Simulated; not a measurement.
Run this with the Python package of the program (0.2.0) and show what comes out.

`x2c_alna.py`:
```python
"""Scalar relativity in AlNa."""

import dft as az
from ase import Atoms
import numpy as np

atoms = Atoms(["Na", "Al"], positions=[
    (0.0, 0.0, 0.0),
    (0.0, 0.0, 2.77),
])
molecule = az.Crystal.molecule_from_ase(atoms)

calculation = (
    molecule.calculation()
    .functional("PBE0")
    .charge(1)
    .forces()
)
# a set contracted for a scalar-relativistic Hamiltonian goes with the relativistic run
sets = {"none": "cc-pVTZ", "scalar": "cc-pVTZ-DK"}
found = {kind: calculation.basis(gaussian=basis).pseudopotentials(relativity=kind).run(threads=1).report for kind, basis in sets.items()}
for kind, each in found.items():
    dipole = 4.803205 * np.linalg.norm(each["charge_distribution"]["dipole_moment_e_ang"])
    print(f"{kind:7s} E = {each['free_energy_ev']:.4f} eV  dipole {dipole:.3f} D  largest force component {np.abs(each['forces_ev_ang']).max():.4f} eV/A")
print(f"relativity lowers the total energy by {found['none']['free_energy_ev'] - found['scalar']['free_energy_ev']:.3f} eV")
```

```console
$ python x2c_alna.py
none    E = -11000.6097 eV  dipole 3.208 D  largest force component 1.1142 eV/A
scalar  E = -11018.3315 eV  dipole 3.189 D  largest force component 1.1099 eV/A
relativity lowers the total energy by 17.722 eV
```

The input holds a mistake (the net charge is wrong for this system), so what it prints is no property of AlNa. The geometry is a force-field or estimated start, not a minimum of this method. The basis set changes with the Hamiltonian (a set recontracted for scalar relativity), and most of the change in the total lies in the cores. An ion's dipole depends on the origin; the program takes it about the centre of nuclear charge. The spin state was assumed, and another may lie lower. Wall time of the script: 12 s on 1 thread of Arm Neoverse N1, on a shared host, peak memory 0.21 GiB.
